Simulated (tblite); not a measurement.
Compound: C4HN2 (doublet state).
SMILES: `C#CC(=[N])C#N`

The geometry is computed with GFN2-xTB (gas phase). This method treats the open shell by occupation alone, without spin polarisation.

Take the most abundant isotopes and a rigid rotor. 

Give the principal moments of inertia and the rotational constants in MHz.

Ia = 74.30, Ib = 163.08, Ic = 237.39 u·Å²; 505379 MHz·u·Å²/I gives A = 6802, B = 3099, C = 2129 MHz.

What kind of rotor is it?

An asymmetric top. Ray's parameter κ = (2B − A − C)/(A − C) = -0.585; −1 is the prolate and +1 the oblate limit.

Is it planar, by Δ = Ic − Ia − Ib?

Planar: Δ = Ic − Ia − Ib = 0.00 u·Å². For a rigid frame Δ = −2 Σ m c², so it vanishes when all atoms lie in the ab plane; here none is more than 0.01 Å from it.

Give the coordinates in the principal-axis frame, origin at the centre of mass.

The sense of each axis is arbitrary; atoms in the order of the calculation.
```csv
atom,mass (u),a (Å),b (Å),c (Å)
C1,12.000,2.229,0.844,-0.001
C2,12.000,1.209,0.213,0.001
C3,12.000,0.005,-0.558,0.000
N4,14.003,-0.119,-1.785,0.000
C5,12.000,-1.150,0.314,0.001
N6,14.003,-2.070,0.989,0.000
H7,1.008,3.125,1.393,-0.001
```

Estimate the classical rotational partition function at 10 K, 100 K and 298.15 K.

Point group Cs, symmetry number σ = 1; q = (√π/σ)·√((kT/h)³/(ABC)), k/h = 20836.6 MHz/K: 796 at 10 K, 25200 at 100 K, 130000 at 298.15 K.

For this open shell read J as N, the rotation without spin; fine and hyperfine splittings come on top. Its GFN2-xTB frequencies are all real (lowest 101 cm⁻¹). No vibrational averaging or centrifugal distortion is included, and the geometry carries the error of its method.

Time: 0.12 s wall. Hardware: an Arm Neoverse V1 with one thread, shared host with 32 logical CPUs at a one-minute load of 25. That covers the optimisation of the geometry.
